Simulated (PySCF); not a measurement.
PySCF input:

```python
from pyscf import gto, scf, dft

mol = gto.M(
    atom='''
    C    -0.00000000   -0.00000000   -1.08079300
    S     0.00000000    0.00000000    0.40529737
    ''',
    basis='def2-tzvpd',
    charge=1,
    spin=1,
    symmetry='C2v',
    verbose=4,
)

mf = dft.UKS(mol, xc='mn15').density_fit(auxbasis='def2-universal-jkfit')
mf.grids.level = 4
mf.conv_tol = 1e-9
mf.max_cycle = 100
mf.max_memory = 1500
mf.kernel()
if not mf.converged:
    mf = mf.newton()
    mf.kernel(mf.make_rdm1())
mf.analyze()
```

### Question
What final total energy does it print?

### Answer
-435.66528 Eh (MN15/def2-TZVPD).
